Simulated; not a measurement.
Job for the program: U-PBE/cc-pV(T+d)Z on P2, a point of a bond scan (R = 2.551 Å). Files ending in .json are basis or fitting sets from the Basis Set Exchange.

Input:
```yaml
crystal:
  periodic: [false, false, false]
  atoms:
    - {symbol: P, position_ang: [-0.00000000, -0.00000000, -0.94474718]}
    - {symbol: P, position_ang: [0.00000000, 0.00000000, 1.60607021]}
basis:
  gaussian:
    orbitals: cc-pV_T+d_Z.json
hamiltonian:
  xc: {name: PBE}
magnetization: {spin_polarized: true, initial_magnetization: 0}
```

Predict the final total energy.

-682.3076 hartree. Its determinant has ⟨S²⟩ = 1.13, a mixture of spin states.
